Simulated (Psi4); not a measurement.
# wB97X-D/aug-cc-pVDZ (density fitting with cc-pvtz-jkfit, sweep point 4) run of S2F2 (Thio-thionyl fluoride)

Aim: the vertical singlet–triplet gap of S2F2 (Thio-thionyl fluoride) at wB97X-D/aug-cc-pVDZ (density fitting with cc-pvtz-jkfit, sweep point 4), from 2 runs. Input form: a Python script.

The calculation is run with Psi4 1.11.

2 further runs of the same task are left out: 2 set aside as unsound or not needed.

## 1. The molecule

S2F2 has 4 atoms, charge 0, and is taken as a singlet. As SMILES, `FS(F)=S`. The coordinates come from a GFN2-xTB relaxation.

Bond lengths: F1–S2 1.681 Å, S2–F3 1.682 Å, S2–S4 1.873 Å. Angles: F1–S2–F3 90.0°, F1–S2–S4 108.4°, F3–S2–S4 108.4°.

## 2. The energy at wB97X-D/aug-cc-pVDZ (density fitting with cc-pvtz-jkfit, sweep point 4)

The input, run.py:

```python
import psi4

psi4.set_memory('1600 MB')
psi4.set_num_threads(1)
psi4.set_output_file('f2s2.out', False)

mol = psi4.geometry("""
0 1
F      0.766610     0.341640     1.237090
S     -0.514710    -0.073220     0.231030
F      0.333030    -1.428520    -0.291570
S     -0.584940     1.160090    -1.176550
symmetry c1
""")

psi4.set_options({
    'basis': 'aug-cc-pVDZ',
    'puream': True,
    'scf_type': 'df',
    'dft_radial_points': 99,
    'dft_spherical_points': 590,
    'df_basis_scf': 'cc-pvtz-jkfit',
})

E = psi4.energy('wb97x-d', molecule=mol)
print('E =', round(E, 9))
for k, v in sorted(psi4.core.scalar_variables().items()):
    print(f'{k:45s} {v:18.10f}')
```

Started as:

```bash
$ python run.py
```

f2s2.out:

```text
[...]
  Running in c1 symmetry.
[...]
  Nuclear repulsion =  233.814951638961475
[...]
  Multiplicity = 1
[...]
  Nalpha       = 25
  Nbeta        = 25
[...]
    Number of basis functions: 100
[...]
   @DF-RKS iter   1:  -995.86381439776619   -9.39468e-02   5.51942e-03 DIIS/ADIIS
[...]
   @DF-RKS iter   9:  -995.99073617840850   -4.20654e-08   5.01236e-07 DIIS
[...]
    Orbital Energies [Eh]
    ---------------------
    Doubly Occupied:
       1A    -89.290746     2A    -89.088120     3A    -24.874630
       4A    -24.874368     5A     -8.284773     6A     -8.109174
       7A     -6.233977     8A     -6.233421     9A     -6.225024
      10A     -6.059103    11A     -6.052247    12A     -6.049597
      13A     -1.357851    14A     -1.314615    15A     -0.985086
      16A     -0.781452    17A     -0.655056    18A     -0.622542
      19A     -0.597506    20A     -0.550954    21A     -0.543499
      22A     -0.521141    23A     -0.461754    24A     -0.403713
      25A     -0.378878
[...]
  @DF-RKS Final Energy:  -995.99073617840850
   => Energetics <=
    Nuclear Repulsion Energy =            233.8149516389614746
    One-Electron Energy =               -1842.5348962678440330
    Two-Electron Energy =                 665.0836825107608092
    DFT Exchange-Correlation Energy =     -52.3540743295578821
    Empirical Dispersion Energy =          -0.0003997307288943
    VV10 Nonlocal Energy =                  0.0000000000000000
    Total Energy =                       -995.9907361784084969
[...]
 Multipole Moments:
 ------------------------------------------------------------------------------------
     Multipole            Electronic (a.u.)      Nuclear  (a.u.)        Total (a.u.)
 ------------------------------------------------------------------------------------
 L = 1.  Multiply by 2.5417464519 to convert [e a0] to [Debye]
 Dipole X            :          0.7326898           -1.3230281           -0.5903384
 Dipole Y            :         -1.1461003            1.3076640            0.1615637
 Dipole Z            :          1.1201172           -1.1375940           -0.0174768
 Magnitude           :                                                    0.6122970
[...]
```

Standard output:

```text
E = -995.990736178
CURRENT ENERGY                                   -995.9907361784
CURRENT REFERENCE ENERGY                         -995.9907361784
DD SOLVATION ENERGY                                 0.0000000000
DFT FUNCTIONAL TOTAL ENERGY                      -995.9903364477
DFT TOTAL ENERGY                                 -995.9907361784
DFT VV10 ENERGY                                     0.0000000000
DFT XC ENERGY                                     -52.3540743296
DISPERSION CORRECTION ENERGY                       -0.0003997307
GRID ELECTRONS ALPHA                               24.9999987549
GRID ELECTRONS BETA                                24.9999987549
GRID ELECTRONS TOTAL                               49.9999975097
NUCLEAR REPULSION ENERGY                          233.8149516390
ONE-ELECTRON ENERGY                             -1842.5348962678
PCM POLARIZATION ENERGY                             0.0000000000
PE ENERGY                                           0.0000000000
SCF ITERATION ENERGY                             -995.9907361784
SCF ITERATIONS                                      9.0000000000
SCF TOTAL ENERGY                                 -995.9907361784
TWO-ELECTRON ENERGY                               665.0836825108
WB97X-D DISPERSION CORRECTION ENERGY               -0.0003997307
XC GRID RADIAL POINTS                              99.0000000000
XC GRID SPHERICAL POINTS                          590.0000000000
XC GRID TOTAL POINTS                           227125.0000000000
```

Run time: 12 s. Hardware: 1 thread of Intel Xeon Platinum 8259CL at 2.50GHz (Skylake/Cascade Lake), shared host; peak memory 0.93 GiB.

## 3. The triplet

The input, run.py:

```python
import psi4

psi4.set_memory(1600000000)
psi4.set_num_threads(1)
psi4.set_output_file('output.dat', False)

geom = psi4.geometry("""
0 3
F      0.766610     0.341640     1.237090
S     -0.514710    -0.073220     0.231030
F      0.333030    -1.428520    -0.291570
S     -0.584940     1.160090    -1.176550
symmetry c1
""")

psi4.set_options({
    'reference': 'uks',
    'puream': True,
    'scf_type': 'df',
    'dft_radial_points': 99,
    'dft_spherical_points': 590,
    'df_basis_scf': 'cc-pvtz-jkfit',
    'maxiter': 150,
})

result, w = psi4.energy("wb97x-d/aug-cc-pVDZ", return_wfn=True)
print(f'wb97x-d/aug-cc-pVDZ energy: {result:.10f} Eh')
```

Started as:

```bash
$ python run.py
```

output.dat:

```text
[...]
  Running in c1 symmetry.
[...]
  Nuclear repulsion =  233.814951638961475
[...]
  Multiplicity = 3
[...]
  Nalpha       = 26
  Nbeta        = 24
[...]
    Number of basis functions: 100
[...]
   @DF-UKS iter   1:  -995.76005161186185    9.81602e-03   5.05144e-03 ADIIS/DIIS
[...]
   @DF-UKS iter  11:  -995.86577078529581   -5.96397e-07   9.95829e-07 DIIS
[...]
   @S^2 Observed:                2.012782943E+00
[...]
    Orbital Energies [Eh]
    ---------------------
    Alpha Occupied:
       1A    -89.236590     2A    -89.133615     3A    -24.858407
       4A    -24.858025     5A     -8.238823     6A     -8.153324
       7A     -6.187752     8A     -6.185794     9A     -6.182483
      10A     -6.107022    11A     -6.099624    12A     -6.091070
      13A     -1.347758    14A     -1.305184    15A     -1.000286
      16A     -0.797459    17A     -0.654127    18A     -0.625244
      19A     -0.599125    20A     -0.549942    21A     -0.532989
      22A     -0.508268    23A     -0.470377    24A     -0.436843
      25A     -0.432509    26A     -0.253342
    Alpha Virtual:
[...]
  @DF-UKS Final Energy:  -995.86577078529581
   => Energetics <=
    Nuclear Repulsion Energy =            233.8149516389614746
    One-Electron Energy =               -1842.7263720024293434
    Two-Electron Energy =                 665.4311891543627553
    DFT Exchange-Correlation Energy =     -52.3851398454618504
    Empirical Dispersion Energy =          -0.0003997307288943
    VV10 Nonlocal Energy =                  0.0000000000000000
    Total Energy =                       -995.8657707852958083
[...]
 Multipole Moments:
 ------------------------------------------------------------------------------------
     Multipole            Electronic (a.u.)      Nuclear  (a.u.)        Total (a.u.)
 ------------------------------------------------------------------------------------
 L = 1.  Multiply by 2.5417464519 to convert [e a0] to [Debye]
 Dipole X            :          0.7932999           -1.3230281           -0.5297282
 Dipole Y            :         -0.8338519            1.3076640            0.4738121
 Dipole Z            :          0.7418244           -1.1375940           -0.3957696
 Magnitude           :                                                    0.8134762
[...]
```

On the terminal:

```text
wb97x-d/aug-cc-pVDZ energy: -995.8657707853 Eh
```

Wall time 20 s (1 thread of Intel Xeon Platinum 8259CL at 2.50GHz (Skylake/Cascade Lake), shared host); peak memory 0.93 GiB.

## 4. Summary of results

Level: wB97X-D/aug-cc-pVDZ (density fitting with cc-pvtz-jkfit, sweep point 4).

```
                                        quantity          value
                           singlet: total energy  -995.99074 Eh
                          singlet: dipole moment         1.56 D
                            singlet: HOMO energy      -10.31 eV
                            singlet: LUMO energy       -1.18 eV
                          singlet: HOMO–LUMO gap        9.13 eV
                      singlet: dispersion energy   -1.05 kJ/mol
                           triplet: total energy  -995.86577 Eh
                          triplet: dipole moment         2.07 D
     triplet: HOMO energy (highest over α and β)       -6.89 eV
      triplet: LUMO energy (lowest over α and β)       -4.55 eV
                      triplet: dispersion energy   -1.05 kJ/mol
                                   triplet: ⟨S²⟩          2.013
vertical energy of the triplet above the singlet       3.400 eV
```

At this shape the triplet lies 3.40 eV (328 kJ/mol) above the singlet.
